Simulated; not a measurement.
# Molecular dynamics of BFH₅P

Input:

```yaml
crystal:
  periodic: [false, false, false]
  atoms:
    - { symbol: B, position_ang: [0.173484, -0.287175, 0.216893] }
    - { symbol: H, position_ang: [-0.387731, 0.360942, 1.210484] }
    - { symbol: H, position_ang: [1.320403, 0.109746, 0.298922] }
    - { symbol: F, position_ang: [-0.557981, -0.206822, -0.932927] }
    - { symbol: P, position_ang: [0.569059, -2.301528, 0.881384] }
    - { symbol: H, position_ang: [-0.759719, -2.854054, 0.747581] }
    - { symbol: H, position_ang: [0.824883, -2.477417, -0.523449] }
    - { symbol: H, position_ang: [-0.397999, -0.766092, 1.278412] }
basis:
  gaussian: { orbitals: def2-SVP }
hamiltonian:
  xc: pbe
  dispersion: d4
md:
  timestep: 0.5
  n_steps: 200
  ensemble: nve
  temperature: 300.0
  initial_velocities: maxwell_boltzmann
  seed: 3410
```

Launched with:

```bash
$ dft run input.yaml --threads 1 --pin off --max-ram 2048MiB --backend cpu --events-out ev --progress --plain --runs-dir out
```

It starts at the highest image of a converged band, a first-order saddle point between two minima.

Output, in part (step lines, the closing report, with atoms numbered from 0):

```
md step     0: t =     0.00 fs  T =   300.0 K  F+E_penalty+E_count = -12749.08179999 eV  E_kin = 0.232668 eV  conserved = -12748.84913199 eV  (25 SCF iters)
[... lines left out ...]
Total energy: -12749.62649985 eV, -468.5401318624 hartree
Atom 0 at    -0.215180     1.425875    -0.438125 Å, force    -0.894348    -0.922792    -0.202360 eV/Å
Atom 1 at    -1.103384     2.078980     0.105456 Å, force     0.035794    -0.267636    -0.175446 eV/Å
Atom 2 at     0.915976     1.837549    -0.466579 Å, force     0.364637    -0.185280    -0.202573 eV/Å
Atom 3 at    -0.544489     0.220748    -0.988838 Å, force     0.501561     1.346997     0.601789 eV/Å
Atom 4 at     0.720983    -3.177243     1.167019 Å, force     0.184528     0.342949    -0.165430 eV/Å
Atom 5 at    -0.425166    -3.915779     1.619525 Å, force    -0.120597    -0.130921    -0.278532 eV/Å
Atom 6 at     0.448503    -3.221154    -0.269923 Å, force    -0.178917    -0.128934     0.485139 eV/Å
Atom 7 at     0.009408    -1.927329     1.324828 Å, force     0.107341    -0.054384    -0.062586 eV/Å
Dipole moment:    -0.128759     0.128728    -0.034067 e Å
```

The steps, from the saved trajectory:

```csv
time (fs),T (K),potential energy less start (eV),conserved less start (meV/atom)
0,300,0.000,0.00
3,254,0.036,0.03
6,240,0.047,0.03
9,286,0.011,0.02
12,383,-0.064,0.02
15,518,-0.169,0.00
18,622,-0.250,-0.01
21,647,-0.269,-0.01
24,612,-0.241,0.04
27,693,-0.305,-0.01
30,701,-0.311,0.01
33,711,-0.319,0.01
36,712,-0.319,0.00
39,687,-0.300,0.05
42,830,-0.411,-0.02
45,871,-0.443,0.03
48,947,-0.502,-0.02
51,917,-0.478,0.01
54,895,-0.461,0.04
57,996,-0.540,-0.02
60,1004,-0.546,0.03
63,1044,-0.577,-0.03
66,970,-0.519,0.03
69,952,-0.505,0.03
72,1019,-0.558,-0.02
75,1017,-0.555,0.04
78,1080,-0.605,-0.04
81,980,-0.527,0.04
84,991,-0.536,0.01
87,1024,-0.562,-0.01
90,1023,-0.560,0.02
93,1039,-0.573,-0.02
96,948,-0.502,0.05
99,990,-0.535,0.00
```

The run went to its last step. The conserved energy stayed within 0.058 meV per atom of its start (net change -0.013 meV per atom), so the integration is sound. The kinetic energy rose, since the run started high on the potential surface and went downhill. It ends in pieces (BFH2 + H3P), so much of that is their flight and rotation, not heat. A run of 0.1 ps of so small a system gives no equilibrium averages. The orbitals stay closed-shell, which can raise the energy where a bond breaks towards radicals; this wasn't checked here.

Between its relaxed ends the band would form B1–P5, H2–H8 and break B1–H2, P5–H8. These pairs go: B1–P5 2.16 → 4.96 Å, H2–H8 1.13 → 4.33 Å, B1–H2 1.31 → 1.23 Å, P5–H8 1.86 → 1.45 Å. In the last frame they stand as before the step (other bonds may differ from the relaxed reactants and products). Also parted: B1–H8 1.30 → 3.80 Å. It ends as BFH2 + H3P. Pairs count as bonded within 1.25 times the sum of covalent radii (0.12 Å more for H–H).

Last frame:

```xyz
8
Properties=species:S:1:pos:R:3
B -0.215 1.426 -0.438
H -1.103 2.079 0.105
H 0.916 1.837 -0.467
F -0.544 0.221 -0.989
P 0.721 -3.177 1.167
H -0.425 -3.916 1.619
H 0.449 -3.221 -0.270
H 0.009 -1.927 1.325
```

Time of the run: 2.5 min on 1 thread of Intel(R) Xeon(R) 6975P-C (Granite Rapids), on a shared host, peak memory 0.14 GiB.
